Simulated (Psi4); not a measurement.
**BH2F (SMILES BF) at wB97X-D/def2-TZVPD (sweep point 4)**

What is the vertical ionisation energy of BH2F at wB97X-D/def2-TZVPD (sweep point 4)? 

The results are computed with Psi4 1.11.

4 further runs of the same task are left out: 4 set aside as unsound or not needed.

## 1. The structure to begin with

The species is BH2F (4 atoms), meant as a singlet with charge 0. SMILES: `BF`. The shape is that of a PBE0-D4/def2-TZVP optimisation.

Bond lengths: B1–F2 1.317 Å, B1–H3 1.197 Å, B1–H4 1.198 Å. Angles: F2–B1–H3 117.8°, F2–B1–H4 117.8°, H3–B1–H4 124.4°.

## 2. A single-point energy at wB97X-D/def2-TZVPD (sweep point 4)

input.inp

```
memory 1600 mb

molecule system {
  0 1
  B     -0.027300    -0.004000    -0.030800
  F      1.061200    -0.296700     0.649900
  H     -1.012500    -0.649100     0.186200
  H      0.034200     0.889600    -0.825600
  symmetry c1
}

set puream true
set scf_type pk
set dft_radial_points 50
set dft_spherical_points 194

E, wfn = energy('wb97x-d/def2-TZVPD', return_wfn=True)
print_variables()
```

On the command line:

```bash
$ psi4 input.inp input.out -n 1
```

input.out:

```text
[...]
  Running in c1 symmetry.
[...]
  Nuclear repulsion =   27.175758468175218
[...]
  Multiplicity = 1
[...]
  Nalpha       = 8
  Nbeta        = 8
[...]
    Number of basis functions: 95
[...]
   @RKS iter   1:  -125.91165651574265   -6.61340e-01   3.54480e-03 DIIS/ADIIS
[...]
   @RKS iter   7:  -125.94506860128182   -3.38597e-08   4.45084e-07 DIIS
[...]
    Orbital Energies [Eh]
    ---------------------
    Doubly Occupied:
       1A    -24.827273     2A     -6.917454     3A     -1.328163
       4A     -0.662910     5A     -0.576160     6A     -0.558236
       7A     -0.541695     8A     -0.416027
[...]
  @RKS Final Energy:  -125.94506860128182
   => Energetics <=
    Nuclear Repulsion Energy =             27.1757584681752178
    One-Electron Energy =                -227.3389492031489851
    Two-Electron Energy =                  84.8522201597371435
    DFT Exchange-Correlation Energy =     -10.6337606149271728
    Empirical Dispersion Energy =          -0.0003374111180256
    VV10 Nonlocal Energy =                  0.0000000000000000
    Total Energy =                       -125.9450686012818181
[...]
 Multipole Moments:
 ------------------------------------------------------------------------------------
     Multipole            Electronic (a.u.)      Nuclear  (a.u.)        Total (a.u.)
 ------------------------------------------------------------------------------------
 L = 1.  Multiply by 2.5417464519 to convert [e a0] to [Debye]
 Dipole X            :          1.6329166           -1.8791707           -0.2462541
 Dipole Y            :         -0.4392687            0.5054210            0.0661523
 Dipole Z            :          1.0213785           -1.1752995           -0.1539210
 Magnitude           :                                                    0.2978404
[...]
```

It took 6 s on 1 thread of AMD EPYC 7R13 (Zen 3), shared host; peak memory 0.53 GiB.

## 3. The doublet cation at the same level

bfh2.dat

```
memory 1.6 GB

molecule {
  1 2
  B     -0.027300    -0.004000    -0.030800
  F      1.061200    -0.296700     0.649900
  H     -1.012500    -0.649100     0.186200
  H      0.034200     0.889600    -0.825600
  symmetry c1
}

set {
  basis                def2-TZVPD
  reference            uks
  puream               true
  scf_type             pk
  dft_radial_points    50
  dft_spherical_points 194
  maxiter              100
}

energy("wb97x-d")
```

On the command line:

```bash
$ psi4 -n 1 bfh2.dat bfh2.out
```

bfh2.out:

```text
[...]
  Running in c1 symmetry.
[...]
  Nuclear repulsion =   27.175758468175218
[...]
  Multiplicity = 2
[...]
  Nalpha       = 8
  Nbeta        = 7
[...]
    Number of basis functions: 95
[...]
   @UKS iter   1:  -125.46030430633908   -2.09988e-01   2.38735e-03 DIIS/ADIIS
[...]
   @UKS iter   8:  -125.48504505470856   -5.34252e-08   8.99051e-07 DIIS
[...]
   @S^2 Observed:                7.562787803E-01
[...]
    Orbital Energies [Eh]
    ---------------------
    Alpha Occupied:
       1A    -25.198641     2A     -7.289963     3A     -1.679795
       4A     -1.010041     5A     -0.941578     6A     -0.907713
       7A     -0.892243     8A     -0.798948
    Alpha Virtual:
       9A     -0.277334    10A     -0.124318    11A     -0.104988
      12A     -0.077885    13A     -0.065915    14A     -0.023691
      15A     -0.021325    16A     -0.013157    17A     -0.013038
      18A      0.014837    19A      0.023428    20A      0.055107
      21A      0.064292    22A      0.069961    23A      0.090474
      24A      0.109824    25A      0.112109    26A      0.142100
[...]
  @UKS Final Energy:  -125.48504505470856
   => Energetics <=
    Nuclear Repulsion Energy =             27.1757584681752178
    One-Electron Energy =                -221.7544658459844129
    Two-Electron Energy =                  79.5064824632857352
    DFT Exchange-Correlation Energy =     -10.4124827290670758
    Empirical Dispersion Energy =          -0.0003374111180256
    VV10 Nonlocal Energy =                  0.0000000000000000
    Total Energy =                       -125.4850450547085643
[...]
 Multipole Moments:
 ------------------------------------------------------------------------------------
     Multipole            Electronic (a.u.)      Nuclear  (a.u.)        Total (a.u.)
 ------------------------------------------------------------------------------------
 L = 1.  Multiply by 2.5417464519 to convert [e a0] to [Debye]
 Dipole X            :          0.4927880           -1.8791707           -1.3863827
 Dipole Y            :         -0.1325006            0.5054210            0.3729204
 Dipole Z            :          0.3082047           -1.1752995           -0.8670948
 Magnitude           :                                                    1.6771941
[...]
```

Run time: 7.2 s. Hardware: 1 thread of AMD EPYC 7R13 (Zen 3), shared host; peak memory 0.53 GiB.

## 4. Summary of results

At wB97X-D/def2-TZVPD (sweep point 4):

| quantity | value |
| --- | --- |
| singlet BH2F: total energy | -125.94507 Eh |
| singlet BH2F: dipole moment | 0.76 D |
| singlet BH2F: HOMO energy | -11.32 eV |
| singlet BH2F: LUMO energy | 0.72 eV |
| singlet BH2F: HOMO–LUMO gap | 12.04 eV |
| singlet BH2F: dispersion energy | -0.89 kJ/mol |
| doublet cation: total energy | -125.48505 Eh |
| doublet cation: HOMO energy (highest over α and β) | -21.74 eV |
| doublet cation: LUMO energy (lowest over α and β) | -13.75 eV |
| doublet cation: dispersion energy | -0.89 kJ/mol |
| doublet cation: ⟨S²⟩ | 0.756 |
| vertical ionisation energy (to the doublet cation) | 12.518 eV |

In words: Removing an electron at fixed nuclei costs 12.52 eV (289 kcal/mol). The negative HOMO energy of the first species, 11.32 eV, lies 1.20 eV below that difference.
